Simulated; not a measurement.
C4H8O2 can be A, `C=COCCO`, or B, `CC1OCCO1`.

Isolated molecules relaxed with PBE0-D4/def2-TZVP; ΔE leaves out vibrations. CCSD(T)/CBS adds triple-zeta CCSD(T) − MP2 to the extrapolated MP2 energy (def2 sets, frozen cores). DFT in def2-TZVPP. Each species was taken in one conformer, which may not be the lowest.

**Question.** Which isomer does CCSD(T)/CBS put lower? Give the gap. (Best estimate.)

**Answer.** Computed: B, by 13.5 kcal/mol.

**Question.** Give E(B) − E(A) in kcal/mol with B2PLYP, CCSD/def2-TZVPP, HF/def2-TZVPP, PBE-D4, CCSD(T)/def2-TZVPP, MP2/def2-TZVPP, ωB97M-V. (An estimate is asked.)

**Answer.** The program gave: B2PLYP -12.2, CCSD/def2-TZVPP -14.6, HF/def2-TZVPP -14.0, PBE-D4 -13.2, CCSD(T)/def2-TZVPP -14.2, MP2/def2-TZVPP -14.8, ωB97M-V -14.5. None reverses the order clearly.

Largest T1 diagnostic: 0.012.

From PBE to PBE0 (25 % exact exchange), in def2-TZVPP and without D4, E(B) − E(A) moves by −2.9 kcal/mol.

Wall times of runs on species here (14 atoms): PBE-D4/def2-TZVPP single point (2 runs), 1.8 to 2.9 s each; PBE0-D4/def2-TZVP vibrational analysis, 93 s. They ran on one NVIDIA H100 GPU, with 2 threads of AMD EPYC 7R13. The hosts and some GPUs were shared, and the program was a development build.
